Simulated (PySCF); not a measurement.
Gas-phase reaction: 2 C2H3Cl + C2Cl4 = 3 t-C2H2Cl2

Method: PySCF energies plus ideal-gas RRHO corrections (1 bar). † marks an energy on the PBE0/def2-TZVP geometry and frequencies; other levels use their own. MP2 freezes the core. All species are closed-shell singlets. MP2 isn't extrapolated to the basis-set limit.

MP2/def2-SVP† gives ΔH°(298 K) = -13 kJ.

### Question
What do r2SCAN/def2-TZVP†, MP2/def2-TZVPP†, PBE/def2-SVP give?

### Answer
r2SCAN/def2-TZVP†: -18 kJ; MP2/def2-TZVPP†: -11 kJ; PBE/def2-SVP: -19 kJ. For scale, ΔH°(298 K) is -13 kJ at this level, -18 kJ at ωB97M-V/def2-TZVP†, and runs from -50 to -9 kJ over the 20 levels computed.
